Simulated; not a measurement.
Debugging a composite energy at a relaxed geometry of HS (charge +1) (Python API).

`hs.xyz`
```text
2

H     0.00000    0.00000    0.00000
S     0.00000    0.00000    1.40500
```

The script, `composite.py`:
```python
# -*- coding: utf-8 -*-
"""A composite energy for HS(+): DFT geometry, MP2 basis limit, coupled-cluster correction."""

import itertools
import logging
import sys
import warnings

import dft as az
from ase.data import atomic_numbers, covalent_radii
import numpy as np

logging.basicConfig(stream=sys.stdout, format="%(levelname)s %(message)s")
logger = logging.getLogger("hs")
logger.setLevel(logging.INFO)

BASIS = "def2-SVP"
FUNCTIONAL = "PBE0"
CHARGE = 1
KGRID = (2, 2, 2)

warnings.simplefilter("ignore", az.DeckWarning)

geometry = az.Crystal.molecule_from_extxyz("hs.xyz")

model = geometry.calculation()
model = model.basis(gaussian=BASIS)
model = model.functional(FUNCTIONAL)
model = model.charge(CHARGE)
model = model.spin("collinear", total=2)
model = model.kpoints(*KGRID)
symbols = [site.symbol for site in geometry.cartesian_sites]
start = np.array([site.position_ang for site in geometry.cartesian_sites], dtype=float)
rep = model.relax(force_tolerance=0.01, max_steps=30).run(threads=1).report
end = np.array(rep["positions_ang"])
# pairs closer than 1.2 times the sum of covalent radii, before or after
radius = [covalent_radii[atomic_numbers[s]] for s in symbols]
span = lambda where, i, j: np.linalg.norm(where[i] - where[j])
bonded = [(i, j) for i, j in itertools.combinations(range(len(symbols)), 2) if min(span(start, i, j), span(end, i, j)) < 1.2 * (radius[i] + radius[j])]
logger.info("pair        before    after (A)")
for i, j in bonded:
    print(f"{symbols[i]}{i}-{symbols[j]}{j}".ljust(10), f"{span(start, i, j):8.4f} {span(end, i, j):8.4f}")

minimum = az.Crystal.molecule()
for symbol, place in zip(symbols, end):
    minimum = minimum.atom(symbol, place.tolist())
at_minimum = (
    minimum.calculation()
    .charge(CHARGE)
    .spin("collinear", total=2)
)
# MP2 extrapolated to the basis limit, plus the small-basis difference CCSD(T) - MP2
level = lambda method, basis: at_minimum.basis(gaussian=basis).correlation(method).run(threads=1).report
small, large, cluster = level("mp2", "cc-pVDZ"), level("mp2", "cc-pVTZ"), level("ccsd_t", "cc-pVDZ")
corr = lambda each: (each["free_energy_ev"] - each["reference_energy_ev"]) / 27.211386246
mp2_limit = (27 * corr(large) - 8 * corr(small)) / 19
pieces = {"HF / cc-pVTZ": large["reference_energy_ev"] / 27.211386246, "MP2 correlation, DZ-TZ limit": mp2_limit, "CCSD(T) - MP2 / cc-pVDZ": corr(cluster) - corr(small)}
for name, value in pieces.items():
    logger.info(f"{name:32s} {value:14.6f} Ha")
logger.info(f"{'sum':32s} {sum(pieces.values()):14.6f} Ha")
print("T1 diagnostic", round(cluster["correlation"]["coupled_cluster"]["t1_diagnostic"], 4))
```

```console
$ python composite.py
Traceback (most recent call last):
  File "composite.py", line 34, in <module>
    rep = model.relax(force_tolerance=0.01, max_steps=30).run(threads=1).report
          ~~~~~~~~~~~~~~~~~~~~~~~~~~~~~~~~~~~~~~~~~~~~~~~~~~~^^^^^^^^^^^
  ...
dft.RefusalError: invalid value for `basis.gaussian`: such a run doesn't read kpoints; remove what it names
$ echo $?
1
```
(Library frames cut from the traceback.)

Why does it end like this?

The fault: a molecule in a Gaussian basis takes no k-points. The cap on steps that the faulty run carried goes too. The correction:

```diff
--- before
+++ after
@@ -19,3 +19,2 @@
 CHARGE = 1
-KGRID = (2, 2, 2)
 
@@ -30,6 +29,5 @@
 model = model.spin("collinear", total=2)
-model = model.kpoints(*KGRID)
 symbols = [site.symbol for site in geometry.cartesian_sites]
 start = np.array([site.position_ang for site in geometry.cartesian_sites], dtype=float)
-rep = model.relax(force_tolerance=0.01, max_steps=30).run(threads=1).report
+rep = model.relax(force_tolerance=0.01).run(threads=1).report
 end = np.array(rep["positions_ang"])
```

After the fix:

Running `python composite.py` prints:
```text
INFO pair        before    after (A)
H0-S1        1.4050   1.3779
INFO HF / cc-pVTZ                        -397.767720 Ha
INFO MP2 correlation, DZ-TZ limit          -0.126926 Ha
INFO CCSD(T) - MP2 / cc-pVDZ               -0.024822 Ha
INFO sum                                 -397.919468 Ha
T1 diagnostic 0.0119
```

Notes:
- Total energies depend on the basis set; only differences at equal settings carry meaning.
- The sum leaves out core correlation, relativity, the Hartree-Fock basis error and zero-point energy; a DZ-TZ extrapolation is rough.
- The run takes the species as open-shell (spin multiplicity 3), which needn't be its ground state.
- Inner cores stay frozen, so this is valence correlation.
- For Al to Cl the sets with a tight d function, cc-pV(X+d)Z, are usual.
- The spin state was assumed, and another may lie lower.
- An extrapolation from small basis sets is rough.
- Hardware and time: 1.9 s on 1 thread of Arm Neoverse V2 (shared host), peak memory 0.16 GiB.
